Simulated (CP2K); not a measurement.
# GFN2-xTB run of C3H6F2 (1,3-difluoropropane)

Aim: the energy change on altering one bond length of C3H6F2 (1,3-difluoropropane) at GFN2-xTB, from 2 runs. 

The results are computed with CP2K 2026.2.

4 further runs of the same task are left out: 2 that didn't finish, 2 set aside as unsound or not needed.

## 1. The system as given

The species is C3H6F2 (11 atoms), meant as a singlet with charge 0. As SMILES, `FCCCF`. The shape is that of a PBE0-D4/def2-TZVP optimisation. This is one conformer, not always the lowest.

Bond lengths: F1–C2 1.383 Å, C2–C3 1.509 Å, C3–C4 1.507 Å, C4–F5 1.386 Å, C2–H6 1.096 Å, C2–H7 1.093 Å, C3–H8 1.093 Å, C3–H9 1.095 Å, C4–H10 1.095 Å, C4–H11 1.093 Å. Some angles: F1–C2–C3 109.8°, C2–C3–C4 112.4°, C3–C4–F5 110.3°, F1–C2–H6 107.7°, F1–C2–H7 107.9°, C3–C2–H6 111.1°, C3–C2–H7 111.3°, C2–C3–H8 109.6°, C2–C3–H9 109.3°, C4–C3–H8 109.6°.

## 2. A single-point energy at GFN2-xTB

The input, gas.inp:

```
&global
    project gas
    run_type ENERGY
    print_level MEDIUM
&end global
&force_eval
    method QUICKSTEP
    &dft
        ! Quickstep
        &qs
            method XTB
            eps_default 1.0E-10
            &xtb
                gfn_type TBLITE
                &tblite
                    method GFN2
                &end tblite
                check_atomic_charges F
            &end xtb
        &end qs
        &poisson
            periodic NONE
            poisson_solver ANALYTIC
        &end poisson
        ! SCF settings
        &scf
            scf_guess ATOMIC
            eps_scf 1.0E-06
            max_scf 150
            added_mos 4
            &diagonalization
                algorithm STANDARD
            &end diagonalization
            &mixing
                method DIRECT_P_MIXING
                alpha 0.4
            &end mixing
            &smear ON
                method FERMI_DIRAC
                electronic_temperature [K] 300
            &end smear
        &end scf
        ! extra output
        &print
            &moments
                periodic F
                reference COM
                max_moment 1
            &end moments
            &mo ON
                energies T
                occupation_numbers T
                ndigits 6
                &each
                    qs_scf 0
                &end each
                add_last NUMERIC
            &end mo
            &hirshfeld OFF
            &end hirshfeld
        &end print
    &end dft
    &subsys
        &cell
            abc 11.9 11.6 10.9
            periodic NONE
        &end cell
        &coord
            SCALED T
            F    0.33445378   0.62420690   0.49398165
            C    0.43942017   0.58696552   0.53138532
            C    0.46801681   0.47493966   0.46822936
            C    0.58083193   0.42843966   0.50699083
            F    0.66554622   0.50416379   0.47342202
            H    0.43696639   0.57615517   0.63120183
            H    0.50020168   0.65430172   0.50877064
            H    0.46690756   0.48739655   0.36879817
            H    0.40389076   0.41050862   0.49031193
            H    0.58576471   0.41724138   0.60663303
            H    0.59813445   0.34569828   0.46289908
        &end coord
    &end subsys
&end force_eval
```

Run with:

```bash
$ OMP_NUM_THREADS=1 cp2k.psmp -i gas.inp > gas.out 2>&1
```

Output (excerpt; [...] marks lines left out):

```text
CP2K| version string:                                       CP2K version 2026.2
[...]
 GLOBAL| Method name                                                        CP2K
[...]
 GLOBAL| Run type                                                         ENERGY
[...]
                             - Atoms:                                         11
[...]
                             - Spherical basis functions:                     26
[...]
 Number of electrons:                                                         32
[...]
  *** SCF run converged in    11 steps ***
[...]
  Fermi energy:                                                -0.02699517325094
[...]
 TB_DIPOLE| Moment [Debye]          0.17191289      -1.94865824       0.81093183
 TB_DIPOLE| Derivative [a.u.]       0.00000000       0.00000000       0.00000000
[...]
 ENERGY| Total FORCE_EVAL ( QS ) energy [hartree]            -18.945896419918821
[...]
```

Run time: 0.22 s. Hardware: 1 thread of Arm Neoverse V2, shared host.

## 3. The distorted shape

The input, run.inp:

```
&FORCE_EVAL
    METHOD QS
    &DFT
        &QS
            METHOD XTB
            EPS_DEFAULT 1.0E-10
            &XTB
                GFN_TYPE TBLITE
                &TBLITE
                    METHOD GFN2
                &END TBLITE
                CHECK_ATOMIC_CHARGES F
            &END XTB
        &END QS
        &POISSON
            PERIODIC NONE
            POISSON_SOLVER ANALYTIC
        &END POISSON
        # self-consistent field
        &SCF
            SCF_GUESS ATOMIC
            EPS_SCF 1.0E-06
            MAX_SCF 150
            ADDED_MOS 4
            &DIAGONALIZATION
                ALGORITHM STANDARD
            &END DIAGONALIZATION
            &MIXING
                METHOD DIRECT_P_MIXING
                ALPHA 0.4
            &END MIXING
            &SMEAR ON
                METHOD FERMI_DIRAC
                ELECTRONIC_TEMPERATURE [K] 300
            &END SMEAR
        &END SCF
        # extra output
        &PRINT
            &MOMENTS
                PERIODIC F
                REFERENCE COM
                MAX_MOMENT 1
            &END MOMENTS
            &MO ON
                ENERGIES T
                OCCUPATION_NUMBERS T
                NDIGITS 6
                &EACH
                    QS_SCF 0
                &END EACH
                ADD_LAST NUMERIC
            &END MO
            &HIRSHFELD OFF
            &END HIRSHFELD
        &END PRINT
    &END DFT
    &SUBSYS
        # box in angstrom
        &CELL
            ABC 12 11.8 11
            PERIODIC NONE
        &END CELL
        &COORD
            SCALED T
            F    0.33370600   0.63036297   0.49873100
            C    0.43779767   0.59375280   0.53579464
            C    0.47041067   0.46710314   0.46382355
            C    0.58228567   0.42139127   0.50223264
            F    0.66629400   0.49583195   0.46896900
            H    0.43536433   0.58312568   0.63470373
            H    0.49807267   0.65994771   0.51338555
            H    0.46931067   0.47934890   0.36529627
            H    0.40681900   0.40376415   0.48570536
            H    0.58717733   0.41038280   0.60096900
            H    0.59944400   0.34005229   0.45854173
        &END COORD
    &END SUBSYS
&END FORCE_EVAL
&GLOBAL
    PROJECT run
    RUN_TYPE ENERGY
    PRINT_LEVEL MEDIUM
&END GLOBAL
```

Run with:

```bash
$ OMP_NUM_THREADS=1 cp2k.psmp -i run.inp -o run.out
```

Output (excerpt; [...] marks lines left out):

```text
CP2K| version string:                                       CP2K version 2026.2
[...]
 GLOBAL| Method name                                                        CP2K
[...]
 GLOBAL| Run type                                                         ENERGY
[...]
                             - Atoms:                                         11
[...]
                             - Spherical basis functions:                     26
[...]
 Number of electrons:                                                         32
[...]
  *** SCF run converged in    11 steps ***
[...]
  Fermi energy:                                                -0.14454470536470
[...]
 TB_DIPOLE| Moment [Debye]          0.14065080      -1.93313276       0.82219752
 TB_DIPOLE| Derivative [a.u.]       0.00000000       0.00000000       0.00000000
[...]
 ENERGY| Total FORCE_EVAL ( QS ) energy [hartree]            -18.928034407702786
[...]
```

Run time: 0.2 s. Hardware: 1 thread of Arm Neoverse V2, shared host.

## 4. Results

Level: GFN2-xTB.

| quantity | value |
| --- | --- |
| first shape: total energy | -18.94590 Eh |
| first shape: dipole moment (from atomic charges alone) | 2.12 D |
| first shape: HOMO energy | -12.29 eV |
| first shape: LUMO energy | 0.14 eV |
| first shape: HOMO–LUMO gap | 12.44 eV |
| distorted shape: total energy | -18.92803 Eh |
| distorted shape: dipole moment (from atomic charges alone) | 2.11 D |
| distorted shape: HOMO energy | -12.16 eV |
| distorted shape: LUMO energy | -3.06 eV |
| distorted shape: HOMO–LUMO gap | 9.11 eV |
| energy change with the C2–C3 bond stretched from 1.509 to 1.736 Å | 0.486 eV |

In words: With the C2–C3 bond stretched from 1.509 to 1.736 Å the energy rises by 0.49 eV (46.9 kJ/mol). The first shape isn't relaxed at this level, so the change isn't measured from a minimum. The dipole (first shape) comes from point charges on the atoms alone, without atomic dipoles, so it is partial. The dipole (distorted shape) comes from point charges on the atoms alone, without atomic dipoles, so it is partial.
